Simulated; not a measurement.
The input, for the program:

```yaml
crystal:
  periodic: [false, false, false]
  atoms:
    - {symbol: Zr, position_ang: [0.000000, 0.000000, -1.509417]}
    - {symbol: N, position_ang: [0.000000, 0.000000, 0.248939]}
    - {symbol: H, position_ang: [0.000000, 0.000000, 1.260478]}
basis:
  gaussian: {orbitals: def2-TZVPP}
total_charge: 1
magnetization: {spin_polarized: true, initial_magnetization: 1}
hamiltonian: {xc: {name: PBE0}}
output: {forces: true, orbitals: {seedname: orbitals}}
```

```sh
$ dft run in.yaml --threads 2 --pin off --events-out ev --progress --plain --max-ram 16896MiB --backend cuda --devices 0, --max-vram 18GiB
```

(1) Roughly how long does this take on 2 threads of AMD EPYC 7R13 with a shared H100 80 GB, shared host, and how much host memory?

```
604 factors; their error is unknown
mean field evaluation 1: about -2741.6285 eV, gradient 9.2e1 eV
mean field evaluation 2: about -2438.6650 eV, gradient 1.8e2 eV
mean field evaluation 4: about -2774.3178 eV, gradient 2.1e1 eV
mean field evaluation 8: about -2776.5653 eV, gradient 2.8e-1 eV
mean field evaluation 16: about -2776.7274 eV, gradient 1.6e-1 eV
mean field evaluation 32: about -2776.7542 eV, gradient 8.3e-6 eV
mean field -2776.75417943 eV, -102.0438339424 hartree, gradient 8.3e-6 eV, S^2 0.758527; 2 other end points of the search recorded, 0 dependent functions left out
the calculation of the forces begins
reference -2776.75420927 eV, -102.0438350389 hartree; 10, 9 occupied and 91, 92 virtual orbitals, 604 factors
Total energy: -2776.75420927 eV, -102.0438350389 hartree
Atom 0 at     0.000000     0.000000    -1.509417 Å, force     0.000000     0.000000     0.474968 eV/Å
Atom 1 at     0.000000     0.000000     0.248939 Å, force     0.000000    -0.000000    -0.651692 eV/Å
Atom 2 at     0.000000     0.000000     1.260478 Å, force    -0.000000     0.000000     0.176724 eV/Å
Dipole moment:     0.000000     0.000000    -0.796899 e Å
```

Forces (eV/Å):
```
Zr   0.000  0.000  0.475
N    0.000  0.000 -0.652
H    0.000  0.000  0.177
```

Answers

(1) 5.5 s wall and 0.82 GiB.
